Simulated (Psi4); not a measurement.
# AlH2F (SMILES [H][Al]([H])[F]): PBE/cc-pV(D+d)Z (sweep point 2)

What is the vertical singlet–triplet gap of AlH2F at PBE/cc-pV(D+d)Z (sweep point 2)? 

The calculation is run with Psi4 1.11.

### Step 1. The structure to begin with

The species is AlH2F (4 atoms), meant as a singlet with charge 0. As SMILES, `[H][Al]([H])[F]`. The shape comes from GFN2-xTB, which is rough for such elements, and wasn't checked as a minimum.

Bond lengths: Al1–F4 1.642 Å, Al1–H2 1.528 Å, Al1–H3 1.528 Å. Angles: H2–Al1–F4 119.2°, H3–Al1–F4 119.2°, H2–Al1–H3 121.7°.

### Step 2. The energy at PBE/cc-pV(D+d)Z (sweep point 2)

input.inp

```
memory 1600 mb

molecule {
  0 1
  Al     0.019600     0.032680     0.000940
  H      1.546910    -0.017870     0.014080
  H     -0.738990     1.358820    -0.019420
  F     -0.827520    -1.373630     0.004400
  symmetry c1
}

set {
  puream               true
  scf_type             pk
  dft_radial_points    99
  dft_spherical_points 590
}

energy('pbe/cc-pV(D+d)Z')
```

Command:

```bash
$ psi4 -i input.inp -o input.out -n 1
```

input.out:

```text
[...]
  Running in c1 symmetry.
[...]
  Nuclear repulsion =   50.398213572615205
[...]
  Multiplicity = 1
[...]
  Nalpha       = 12
  Nbeta        = 12
[...]
    Number of basis functions: 47
[...]
   @RKS iter   1:  -343.19271809720840   -3.87933e-01   1.00680e-02 DIIS/ADIIS
[...]
   @RKS iter   7:  -343.28188054884453   -2.61507e-07   9.31044e-07 DIIS
[...]
    Orbital Energies [Eh]
    ---------------------
    Doubly Occupied:
       1A    -55.411275     2A    -24.240470     3A     -3.952919
       4A     -2.561360     5A     -2.554899     6A     -2.551326
       7A     -1.045138     8A     -0.408460     9A     -0.345823
      10A     -0.345459    11A     -0.337261    12A     -0.270235
[...]
  @RKS Final Energy:  -343.28188054884453
   => Energetics <=
    Nuclear Repulsion Energy =             50.3982135726152052
    One-Electron Energy =                -578.2253859945235490
    Two-Electron Energy =                 214.2104699044038512
    DFT Exchange-Correlation Energy =     -29.6651780313400195
    Empirical Dispersion Energy =           0.0000000000000000
    VV10 Nonlocal Energy =                  0.0000000000000000
    Total Energy =                       -343.2818805488445264
[...]
 Multipole Moments:
 ------------------------------------------------------------------------------------
     Multipole            Electronic (a.u.)      Nuclear  (a.u.)        Total (a.u.)
 ------------------------------------------------------------------------------------
 L = 1.  Multiply by 2.5417464519 to convert [e a0] to [Debye]
 Dipole X            :         -1.2943490            1.5211152            0.2267663
 Dipole Y            :         -2.1478757            2.5246823            0.3768066
 Dipole Z            :          0.0115633           -0.0100376            0.0015257
 Magnitude           :                                                    0.4397823
[...]
```

Wall time 7.5 s (1 thread of Intel Xeon Platinum 8259CL at 2.50GHz (Skylake/Cascade Lake), shared host); peak memory 0.58 GiB.

### Step 3. The triplet

job.inp

```
memory 1600 mb

molecule geom {
  0 3
  Al     0.019600     0.032680     0.000940
  H      1.546910    -0.017870     0.014080
  H     -0.738990     1.358820    -0.019420
  F     -0.827520    -1.373630     0.004400
  units angstrom
  symmetry c1
}

set {
  reference            uks
  puream               true
  scf_type             pk
  dft_radial_points    99
  dft_spherical_points 590
  maxiter              150
}

energy_value, wavefunction = energy("pbe/cc-pV(D+d)Z", return_wfn=True)
```

Command:

```bash
$ psi4 -i job.inp -o job.out -n 1
```

job.out:

```text
[...]
  Running in c1 symmetry.
[...]
  Nuclear repulsion =   50.398213572615205
[...]
  Multiplicity = 3
[...]
  Nalpha       = 13
  Nbeta        = 11
[...]
    Number of basis functions: 47
[...]
   @UKS iter   1:  -343.01666300434738   -2.11878e-01   9.68634e-03 ADIIS/DIIS
[...]
   @UKS iter  10:  -343.09440513758881   -2.17913e-08   8.24730e-07 DIIS
[...]
   @S^2 Observed:                2.002509750E+00
[...]
    Orbital Energies [Eh]
    ---------------------
    Alpha Occupied:
       1A    -55.418700     2A    -24.265008     3A     -3.963995
       4A     -2.568432     5A     -2.566469     6A     -2.566416
       7A     -1.068366     8A     -0.455459     9A     -0.388482
      10A     -0.386480    11A     -0.361461    12A     -0.351194
      13A     -0.111849
    Alpha Virtual:
      14A     -0.055124    15A     -0.014576    16A      0.057951
      17A      0.108495    18A      0.157258    19A      0.159874
      20A      0.173840    21A      0.213311    22A      0.248717
      23A      0.306337    24A      0.327941    25A      0.413708
[...]
  @UKS Final Energy:  -343.09440513758881
   => Energetics <=
    Nuclear Repulsion Energy =             50.3982135726152052
    One-Electron Energy =                -577.6147682000394070
    Two-Electron Energy =                 213.6976020700877257
    DFT Exchange-Correlation Energy =     -29.5754525802523354
    Empirical Dispersion Energy =           0.0000000000000000
    VV10 Nonlocal Energy =                  0.0000000000000000
    Total Energy =                       -343.0944051375888080
[...]
 Multipole Moments:
 ------------------------------------------------------------------------------------
     Multipole            Electronic (a.u.)      Nuclear  (a.u.)        Total (a.u.)
 ------------------------------------------------------------------------------------
 L = 1.  Multiply by 2.5417464519 to convert [e a0] to [Debye]
 Dipole X            :         -1.1568709            1.5211152            0.3642443
 Dipole Y            :         -1.9206912            2.5246823            0.6039911
 Dipole Z            :          0.0033310           -0.0100376           -0.0067066
 Magnitude           :                                                    0.7053540
[...]
```

Run time: 12 s. Hardware: 1 thread of Intel Xeon Platinum 8259CL at 2.50GHz (Skylake/Cascade Lake), shared host; peak memory 0.58 GiB.

### Step 4. Summary of results

At PBE/cc-pV(D+d)Z (sweep point 2):

| quantity | value |
| --- | --- |
| singlet: total energy | -343.28188 Eh |
| singlet: dipole moment | 1.12 D |
| singlet: HOMO energy | -7.35 eV |
| singlet: LUMO energy | -2.05 eV |
| singlet: HOMO–LUMO gap | 5.31 eV |
| triplet: total energy | -343.09441 Eh |
| triplet: dipole moment | 1.79 D |
| triplet: HOMO energy (highest over α and β) | -3.04 eV |
| triplet: ⟨S²⟩ | 2.003 |
| vertical energy of the triplet above the singlet | 5.101 eV |

**Reading.** At this shape the triplet lies 5.10 eV (118 kcal/mol) above the singlet.
